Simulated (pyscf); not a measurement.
`[CH3][CH2][N]([CH2][CH3])[Ti]([NH2])([NH2])[NH2]` + `[NH3]` → `[NH2][Ti]([NH2])([NH2])[NH2]` + `[CH3][CH2][NH][CH2][CH3]`, a four-centre exchange (singlet surface; N–Ti, H–N broken, N–Ti, H–N formed). Optimised with ωB97X-D3(BJ)/def2-SVP in PySCF. Energies in kcal/mol from the separated reactants.

Small-basis levels: PySCF, no dispersion term, spherical d functions. AM1 to PM7: differences of heats of formation from MOPAC. GFN2-xTB: tblite. Cost: rough CPU time at the saddle relative to B3LYP/6-31G*+LANL2DZ, from one job on a shared machine.

```json
[
 {"level": "HF/STO-3G", "barrier": "-9.6", "reaction energy": "-5.8", "cost": "0.05"},
 {"level": "HF/6-31G*+LANL2DZ", "barrier": "20.6", "reaction energy": "-5.0", "cost": "0.2"},
 {"level": "PBE/6-31G*+LANL2DZ", "barrier": "7.0", "reaction energy": "+0.7", "cost": "3"},
 {"level": "B3LYP/LANL2DZ", "barrier": "5.0", "reaction energy": "-5.7", "cost": "1"},
 {"level": "B3LYP/6-31G*+LANL2DZ", "barrier": "12.0", "reaction energy": "-1.7", "cost": "1"},
 {"level": "M06-2X/6-31G*+LANL2DZ", "barrier": "4.5", "reaction energy": "+2.7", "cost": "2"},
 {"level": "PBE/def2-SVP", "barrier": "3.8", "reaction energy": "+2.6", "cost": "2"},
 {"level": "GFN2-xTB", "barrier": "2.2", "reaction energy": "+10.6", "cost": "–"},
 {"level": "PM7", "barrier": "44.5", "reaction energy": "-1.6", "cost": "–"},
 {"level": "ωB97M-D3(BJ)/def2-TZVP", "barrier": "9.3", "reaction energy": "+2.0", "cost": "–"}
]
```

Against the last row the barrier runs from -18.8 (HF/STO-3G) to +35.2 kcal/mol (PM7). At HF/STO-3G, GFN2-xTB this geometry lies under one side, so the entry may be no barrier of that level: it is a single point on another level's saddle. ωB97M-D3(BJ)/def2-TZVP has limits of its own. On the reactant side the descent ends in an adduct with a N–Ti contact, 10.2 kcal/mol under the separated species and 18.4 kcal/mol under the saddle at ωB97X-D3(BJ)/def2-TZVP. On the product side the descent ends in an adduct with a N–Ti contact, 9.3 kcal/mol under the separated species and 13.5 kcal/mol under the saddle at ωB97X-D3(BJ)/def2-TZVP. What is counted as formed (N–Ti) is already present as a longer contact in the reactant adduct; forming that adduct is a step of its own. What is counted as broken (N–Ti) persists as a longer contact in the product adduct; parting that adduct is a step of its own. H₃C–CH₂–NH–CH₂–CH₃ lies 6.7 kcal/mol over its isomer H₃C–CH(CH₃)–CH₂–NH₂ (electronic energy, ωB97M-D3(BJ)). This is the saddle that the search found; another between the same sides may lie lower.
